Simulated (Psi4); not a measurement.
**CH4Si (SMILES C[SiH]): HF/3-21G**

Aim: the energy change on altering one bond length of CH4Si at HF/3-21G, from 2 runs. 

The results are computed with Psi4 1.11.

1 further run of the same task is left out (set aside as unsound or not needed).

### Step 1. The molecule

CH4Si has 6 atoms, charge 0, and is taken as a singlet. As SMILES, `C[SiH]`. Geometry: relaxed at PBE0-D4/def2-TZVP.

Bond lengths: C1–Si2 1.892 Å, C1–H3 1.098 Å, C1–H4 1.091 Å, C1–H5 1.098 Å, Si2–H6 1.531 Å. Angles: C1–Si2–H6 94.2°, Si2–C1–H3 109.7°, Si2–C1–H4 113.8°, Si2–C1–H5 109.5°, H3–C1–H4 109.0°, H3–C1–H5 105.5°, H4–C1–H5 109.0°.

### Step 2. Energy and forces at HF/3-21G

Contents of ch4si.in:

```
memory 2200 MB

molecule {
  0 1
  C
  Si 1 1.892384
  H 1 1.097562 2 109.69888
  H 1 1.090646 3 109.04356 2 125.23136
  H 1 1.097786 4 108.9829 3 -114.66165
  H 2 1.530866 1 94.20249 4 -179.79521
  symmetry c1
  no_reorient
  no_com
}

set basis 3-21G
set puream true
set e_convergence 1e-09
set d_convergence 1e-08
set scf_type pk

E, wfn = gradient("hf", return_wfn=True)
oeprop(wfn, "WIBERG_LOWDIN_INDICES", "MULLIKEN_CHARGES", "QUADRUPOLE")
```

Run with:

```console
psi4 ch4si.in ch4si.out -n 1
```

ch4si.out:

```text
Psi4 1.11 release

gradient() will perform analytic gradient computation.

   => Loading Basis Set <=

    Name: 3-21G
    Role: ORBITAL
    Keyword: BASIS

         ---------------------------------------------------------
                                   SCF
                              RHF Reference
                        1 Threads,   2098 MiB Core
         ---------------------------------------------------------

  ==> Geometry <==

    Molecular point group: c1
    Full point group: C1

    Geometry (in Angstrom), charge = 0, multiplicity = 1:

       Center              X                  Y                   Z               Mass
    ------------   -----------------  -----------------  -----------------  -----------------
         C           -0.031572571372    -0.020135859349    -1.221988026808    12.000000000000
         SI          -0.031572571372    -0.020135859349     0.670395973192    27.976926534650
         H           -0.031572571372     1.013193666869    -1.591950773701     1.007825032230
         H           -0.873687448963    -0.555645376044    -1.661966194203     1.007825032230
         H            0.903818943636    -0.462551111165    -1.588656215241     1.007825032230
         H            1.253815572150     0.803722582378     0.782580189748     1.007825032230

  Running in c1 symmetry.

  Rotational constants: A =      3.11498  B =      0.41558  C =      0.39296 [cm^-1]
  Rotational constants: A =  93384.66965  B =  12458.69080  C =  11780.53202 [MHz]
  Nuclear repulsion =   48.603695055921584

  Charge       = 0
  Multiplicity = 1
  Electrons    = 24
  Nalpha       = 12
  Nbeta        = 12

  ==> Algorithm <==

  SCF Algorithm Type is PK.
  DIIS enabled.
  MOM disabled.
  Fractional occupation disabled.
  Guess Type is SAD.
  Energy threshold   = 1.00e-09
  Density threshold  = 1.00e-08
  Integral threshold = 1.00e-12

  ==> Primary Basis <==

  Basis Set: 3-21G
    Blend: 3-21G
    Number of shells: 20
    Number of basis functions: 30
    Number of Cartesian functions: 30
    Spherical Harmonics?: true
    Max angular momentum: 1

  ==> Integral Setup <==

  Using in-core PK algorithm.
   Calculation information:
      Number of atoms:                   6
      Number of AO shells:              20
      Number of primitives:             36
      Number of atomic orbitals:        30
      Number of basis functions:        30

      Integral cutoff                 1.00e-12
      Number of threads:                 1

  Performing in-core PK
  Using 216690 doubles for integral storage.
  We computed 21819 shell quartets total.
  Whereas there are 22155 unique shell quartets.

  ==> DiskJK: Disk-Based J/K Matrices <==

    J tasked:                  Yes
    K tasked:                  Yes
    wK tasked:                  No
    Memory [MiB]:             1573
    Schwarz Cutoff:          1E-12

  Minimum eigenvalue in the overlap matrix is 3.7601248891E-02.
  Reciprocal condition number of the overlap matrix is 8.9049313121E-03.
    Using symmetric orthogonalization.

  ==> Pre-Iterations <==

  SCF Guess: Superposition of Atomic Densities via on-the-fly atomic UHF (no occupation information).

   -------------------------
    Irrep   Nso     Nmo
   -------------------------
     A         30      30
   -------------------------
    Total      30      30
   -------------------------

  ==> Iterations <==

                        Total Energy        Delta E     RMS |[F,P]|

   @RHF iter SAD:  -326.58019977809221   -3.26580e+02   0.00000e+00
   @RHF iter   1:  -327.28896828730433   -7.08769e-01   7.86659e-03 ADIIS/DIIS
   @RHF iter   2:  -327.31912520964948   -3.01569e-02   3.11655e-03 ADIIS/DIIS
   @RHF iter   3:  -327.32384682051804   -4.72161e-03   5.56258e-04 ADIIS/DIIS
   @RHF iter   4:  -327.32420193706838   -3.55117e-04   1.04826e-04 ADIIS/DIIS
   @RHF iter   5:  -327.32421611667502   -1.41796e-05   1.92670e-05 DIIS
   @RHF iter   6:  -327.32421667785377   -5.61179e-07   3.29498e-06 DIIS
   @RHF iter   7:  -327.32421669401509   -1.61613e-08   5.48444e-07 DIIS
   @RHF iter   8:  -327.32421669446336   -4.48267e-10   9.45596e-08 DIIS
   @RHF iter   9:  -327.32421669447797   -1.46088e-11   1.13195e-08 DIIS
   @RHF iter  10:  -327.32421669447808   -1.13687e-13   1.60065e-09 DIIS
  Energy and wave function converged.

  ==> Post-Iterations <==

    Orbital Energies [Eh]
    ---------------------

    Doubly Occupied:

       1A    -68.301582     2A    -11.153570     3A     -6.106331
       4A     -4.199088     5A     -4.198047     6A     -4.196582
       7A     -0.952796     8A     -0.644148     9A     -0.562494
      10A     -0.554927    11A     -0.436250    12A     -0.314522

    Virtual:

      13A      0.026549    14A      0.174486    15A      0.256753
      16A      0.319097    17A      0.324731    18A      0.333734
      19A      0.475164    20A      0.526978    21A      0.538528
      22A      0.589089    23A      0.962202    24A      0.969571
      25A      1.076246    26A      1.315499    27A      1.324330
      28A      1.355476    29A      1.387696    30A      1.962551

    Final Occupation by Irrep:
              A
    DOCC [    12 ]
    NA   [    12 ]
    NB   [    12 ]

  @RHF Final Energy:  -327.32421669447808

   => Energetics <=

    Nuclear Repulsion Energy =             48.6036950559215839
    One-Electron Energy =                -548.6151515177718920
    Two-Electron Energy =                 172.6872397673722048
    Total Energy =                       -327.3242166944780820

Computation Completed

Properties will be evaluated at   0.000000,   0.000000,   0.000000 [a0]

Properties computed using the SCF density matrix

 Multipole Moments:

 ------------------------------------------------------------------------------------
     Multipole            Electronic (a.u.)      Nuclear  (a.u.)        Total (a.u.)
 ------------------------------------------------------------------------------------

 L = 1.  Multiply by 2.5417464519 to convert [e a0] to [Debye]
 Dipole X            :         -1.0423146            1.1733745            0.1310599
 Dipole Y            :         -0.6644041            0.7483364            0.0839323
 Dipole Z            :          3.3347135           -3.7915040           -0.4567905
 Magnitude           :                                                    0.4825753

 ------------------------------------------------------------------------------------

	total time  =          1 seconds =       0.02 minutes

         ------------------------------------------------------------
                                   SCF GRAD
         ------------------------------------------------------------

  ==> Geometry <==

    Molecular point group: c1
    Full point group: C1

    Geometry (in Angstrom), charge = 0, multiplicity = 1:

       Center              X                  Y                   Z               Mass
    ------------   -----------------  -----------------  -----------------  -----------------
         C           -0.031572571372    -0.020135859349    -1.221988026808    12.000000000000
         SI          -0.031572571372    -0.020135859349     0.670395973192    27.976926534650
         H           -0.031572571372     1.013193666869    -1.591950773701     1.007825032230
         H           -0.873687448963    -0.555645376044    -1.661966194203     1.007825032230
         H            0.903818943636    -0.462551111165    -1.588656215241     1.007825032230
         H            1.253815572150     0.803722582378     0.782580189748     1.007825032230

  Nuclear repulsion =   48.603695055921584

  ==> Basis Set <==

  Basis Set: 3-21G
    Blend: 3-21G
    Number of shells: 20
    Number of basis functions: 30
    Number of Cartesian functions: 30
    Spherical Harmonics?: true
    Max angular momentum: 1

  ==> DirectJKGrad: Integral-Direct SCF Gradients <==

    Gradient:                    1
    J tasked:                  Yes
    K tasked:                  Yes
    wK tasked:                  No
    Integrals threads:           1
    Schwarz Cutoff:          1E-12

  -Total Gradient:
     Atom            X                  Y                   Z
    ------   -----------------  -----------------  -----------------
       1       -0.000508658760    -0.000209624252     0.022185302012
       2        0.001134923616     0.000677164316    -0.017756813499
       3        0.001141875663     0.004787528180    -0.000175239638
       4       -0.004925092664    -0.003158651427    -0.001996741596
       5        0.004807237921    -0.001044951219    -0.000115495572
       6       -0.001650285775    -0.001051465597    -0.002141011707

	total time  =          0 seconds =       0.00 minutes

Properties will be evaluated at   0.000000,   0.000000,   0.000000 [a0]
OEProp: No title given, name of density matrix used for the following properties is 'SCF density'

 Multipole Moments:

 ------------------------------------------------------------------------------------
     Multipole            Electronic (a.u.)      Nuclear  (a.u.)        Total (a.u.)
 ------------------------------------------------------------------------------------

 L = 1.  Multiply by 2.5417464519 to convert [e a0] to [Debye]
 Dipole X            :         -1.0423146            1.1733745            0.1310599
 Dipole Y            :         -0.6644041            0.7483364            0.0839323
 Dipole Z            :          3.3347135           -3.7915040           -0.4567905
 Magnitude           :                                                    0.4825753

 L = 2.  Multiply by 1.3450342976 to convert [e a0^2] to [Debye ang]
 Quadrupole XX       :        -28.4214986           11.3317219          -17.0897768
 Quadrupole XY       :         -5.8230590            3.7704856           -2.0525734
 Quadrupole XZ       :         -2.8115545            3.5097022            0.6981477
 Quadrupole YY       :        -23.0716833            7.8682549          -15.2034285
 Quadrupole YZ       :         -1.8083759            2.2603774            0.4520015
 Quadrupole ZZ       :       -103.2447081           84.5780218          -18.6666863
 Traceless XX        :         23.1577981          -23.2609443           -0.1031463
 Traceless YY        :         28.5076133          -26.7244113            1.7832020
 Traceless ZZ        :        -51.6654114           49.9853556           -1.6800557

 ------------------------------------------------------------------------------------
  Mulliken Charges: (a.u.)
   Center  Symbol    Alpha    Beta     Spin     Total
       1     C     3.55674  3.55674  0.00000 -1.11347
       2    SI     6.65705  6.65705  0.00000  0.68590
       3     H     0.38557  0.38557  0.00000  0.22886
       4     H     0.38767  0.38767  0.00000  0.22466
       5     H     0.38569  0.38569  0.00000  0.22863
       6     H     0.62728  0.62728  0.00000 -0.25457

   Total alpha = 12.00000, Total beta = 12.00000, Total charge = -0.00000

  Wiberg Bond Indices using Orthogonal Lowdin Orbitals:

  Irrep: 1 Size: 6 x 6

                 1                   2                   3                   4                   5

    1     0.00000000000000     1.04057196959666     0.94763195403427     0.96525162366493     0.94727472145428
    2     1.04057196959666     0.00000000000000     0.03712433410401     0.01729116466479     0.03751210953180
    3     0.94763195403427     0.03712433410401     0.00000000000000     0.00672048768890     0.00785947027395
    4     0.96525162366493     0.01729116466479     0.00672048768890     0.00000000000000     0.00670470755840
    5     0.94727472145428     0.03751210953180     0.00785947027395     0.00670470755840     0.00000000000000
    6     0.01119759249445     0.96258812060069     0.00241041505068     0.00999872485978     0.00236318171228

                 6

    1     0.01119759249445
    2     0.96258812060069
    3     0.00241041505068
    4     0.00999872485978
    5     0.00236318171228
    6     0.00000000000000

  Atomic Valences:

 #  #
 Irrep: 1
      1:    3.911927861244580
      2:    2.095087698497945
      3:    1.001746661151808
      4:    1.005966708436798
      5:    1.001714190530701
      6:    0.988558034717889

    Psi4 run time: 0:00:00.62
```

It took 1.6 s on 1 thread of AMD EPYC 7R43 (Zen 3), shared host; peak memory 0.17 GiB.

[end of part 1 of 2]
